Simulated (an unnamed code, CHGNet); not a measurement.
1T (CdI2-type) TiTe2: properties by level of theory

```json
[
 {"level (code)": "CHGNet 0.3.0", "equilibrium lattice constant a (Å)": "3.713", "c axis length (Å)": "7.503"},
 {"level (code)": "r²SCAN (unnamed code)", "equilibrium lattice constant a (Å)": "3.802", "c axis length (Å)": "6.906"},
 {"level (code)": "r²SCAN+rVV10 (unnamed code)", "equilibrium lattice constant a (Å)": "3.782", "c axis length (Å)": "6.616"}
]
```

Caveats: for a layered or molecular solid the relaxed cell lies over 5 % above the published volume, where the minimum can be shallow (r²SCAN, CHGNet 0.3.0); the cell comes from a level without a dispersion term, which matters for the spacing of layers, chains or molecules (r²SCAN); the structure is the same 1T one with its layers further apart than in the density-functional cells, and the potential was trained on PBE and PBE+U data, which hold no dispersion term (CHGNet 0.3.0). The unnamed code's density-functional and Hartree–Fock values are scalar-relativistic unless marked +SOC, with PAW data made under PBE.

The computed numbers hold no vibrational or temperature effects.

The unnamed code is a first-principles code.
